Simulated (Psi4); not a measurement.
# SiS (SMILES [Si-]#[S+]) at SCAN/jun-cc-pVDZ (sweep point 2)

What is the vertical ionisation energy of SiS at SCAN/jun-cc-pVDZ (sweep point 2)? 

The calculation is run with Psi4 1.11.

## 1. The structure to begin with

The species is SiS (2 atoms), meant as a singlet with charge 0. SMILES: `[Si-]#[S+]`. Geometry: the measured bond length.

Bond lengths: Si1–S2 1.929 Å.

## 2. The energy at SCAN/jun-cc-pVDZ (sweep point 2)

Contents of job.in:

```
memory 1600 MB

molecule {
  0 1
  Si     0.000000     0.000000     0.000000
  S      0.000000     0.000000     1.929321
  symmetry c1
}

set puream true
set scf_type pk
set dft_radial_points 99
set dft_spherical_points 590

E, wfn = energy("scan/jun-cc-pVDZ", return_wfn=True)
print_variables()
```

Started as:

```
$ psi4 -i job.in -o job.out -n 1
```

job.out, cut to the lines that bear on the results:

```text
[...]
  Running in c1 symmetry.
[...]
  Nuclear repulsion =   61.439073741528752
[...]
  Multiplicity = 1
[...]
  Nalpha       = 15
  Nbeta        = 15
[...]
    Number of basis functions: 44
[...]
   @RKS iter   1:  -687.64232133573478   -2.02885e-01   8.57905e-03 ADIIS/DIIS
[...]
   @RKS iter   8:  -687.74198145402238   -1.13363e-07   5.12184e-07 DIIS
[...]
    Orbital Energies [Eh]
    ---------------------
    Doubly Occupied:
       1A    -88.542399     2A    -65.914973     3A     -7.859356
       4A     -5.801964     5A     -5.801964     6A     -5.801954
       7A     -5.259580     8A     -3.604922     9A     -3.604922
      10A     -3.599323    11A     -0.687703    12A     -0.414604
      13A     -0.277378    14A     -0.277378    15A     -0.267759
[...]
  @RKS Final Energy:  -687.74198145402238
   => Energetics <=
    Nuclear Repulsion Energy =             61.4390737415287518
    One-Electron Energy =               -1073.3891808656235298
    Two-Electron Energy =                 370.8026651782390104
    DFT Exchange-Correlation Energy =     -46.5945395081667115
    Empirical Dispersion Energy =           0.0000000000000000
    VV10 Nonlocal Energy =                  0.0000000000000000
    Total Energy =                       -687.7419814540223797
[...]
 Multipole Moments:
 ------------------------------------------------------------------------------------
     Multipole            Electronic (a.u.)      Nuclear  (a.u.)        Total (a.u.)
 ------------------------------------------------------------------------------------
 L = 1.  Multiply by 2.5417464519 to convert [e a0] to [Debye]
 Dipole X            :          0.0000000            0.0000000            0.0000000
 Dipole Y            :         -0.0000000            0.0000000           -0.0000000
 Dipole Z            :         -0.6578721            0.0013275           -0.6565445
 Magnitude           :                                                    0.6565445
[...]
```

Wall time 6 s (1 thread of Intel Xeon Platinum 8375C at 2.90GHz (Ice Lake), shared host); peak memory 0.65 GiB.

## 3. The doublet cation at the same level

Contents of ssi.in:

```
memory 1600 mb

molecule {
  1 2
  Si     0.000000     0.000000     0.000000
  S      0.000000     0.000000     1.929321
  units angstrom
  symmetry c1
}

set {
  basis jun-cc-pVDZ
  reference uks
  puream true
  scf_type pk
  dft_radial_points 99
  dft_spherical_points 590
  maxiter 150
}

E, wfn = energy("scan", return_wfn=True)
print_variables()
```

Started as:

```
$ psi4 -n 1 ssi.in ssi.out
```

ssi.out, cut to the lines that bear on the results:

```text
[...]
  Running in c1 symmetry.
[...]
  Nuclear repulsion =   61.439073741528752
[...]
  Multiplicity = 2
[...]
  Nalpha       = 15
  Nbeta        = 14
[...]
    Number of basis functions: 44
[...]
   @UKS iter   1:  -687.27278969547456    1.66647e-01   7.53692e-03 DIIS/ADIIS
[...]
   @UKS iter   9:  -687.35921821447550   -7.88492e-07   6.81190e-07 DIIS
[...]
   @S^2 Observed:                7.615991704E-01
[...]
    Orbital Energies [Eh]
    ---------------------
    Alpha Occupied:
       1A    -88.840937     2A    -66.241784     3A     -8.152829
       4A     -6.103696     5A     -6.093089     6A     -6.093089
       7A     -5.579993     8A     -3.925572     9A     -3.924317
      10A     -3.924317    11A     -0.970726    12A     -0.703356
      13A     -0.571382    14A     -0.534265    15A     -0.534265
    Alpha Virtual:
      16A     -0.375863    17A     -0.375863    18A     -0.211727
      19A     -0.136755    20A     -0.086960    21A     -0.086960
      22A     -0.073956    23A     -0.066893    24A     -0.026147
      25A     -0.026147    26A      0.013056    27A      0.021481
[...]
  @UKS Final Energy:  -687.35921821447550
   => Energetics <=
    Nuclear Repulsion Energy =             61.4390737415287518
    One-Electron Energy =               -1064.5320799511575842
    Two-Electron Energy =                 362.0381394773903594
    DFT Exchange-Correlation Energy =     -46.3043514822370099
    Empirical Dispersion Energy =           0.0000000000000000
    VV10 Nonlocal Energy =                  0.0000000000000000
    Total Energy =                       -687.3592182144755043
[...]
 Multipole Moments:
 ------------------------------------------------------------------------------------
     Multipole            Electronic (a.u.)      Nuclear  (a.u.)        Total (a.u.)
 ------------------------------------------------------------------------------------
 L = 1.  Multiply by 2.5417464519 to convert [e a0] to [Debye]
 Dipole X            :          0.0000000            0.0000000            0.0000000
 Dipole Y            :          0.0000000            0.0000000            0.0000000
 Dipole Z            :         -1.4480130            0.0013275           -1.4466855
 Magnitude           :                                                    1.4466855
[...]
```

It took 7.8 s on 1 thread of Intel Xeon Platinum 8375C at 2.90GHz (Ice Lake), shared host; peak memory 0.65 GiB.

## 4. What came out

At SCAN/jun-cc-pVDZ (sweep point 2):

| quantity | value |
| --- | --- |
| singlet SiS: total energy | -687.74198 Eh |
| singlet SiS: dipole moment | 1.67 D |
| singlet SiS: HOMO energy | -7.29 eV |
| singlet SiS: LUMO energy | -3.09 eV |
| singlet SiS: HOMO–LUMO gap | 4.20 eV |
| doublet cation: total energy | -687.35922 Eh |
| doublet cation: HOMO energy (highest over α and β) | -14.42 eV |
| doublet cation: LUMO energy (lowest over α and β) | -13.41 eV |
| doublet cation: ⟨S²⟩ | 0.762 |
| vertical ionisation energy (to the doublet cation) | 10.416 eV |

What this shows: The vertical ionisation energy comes to 10.42 eV (240 kcal/mol). −ε(HOMO) before ionisation, 7.29 eV, is 3.13 eV below this ionisation energy.
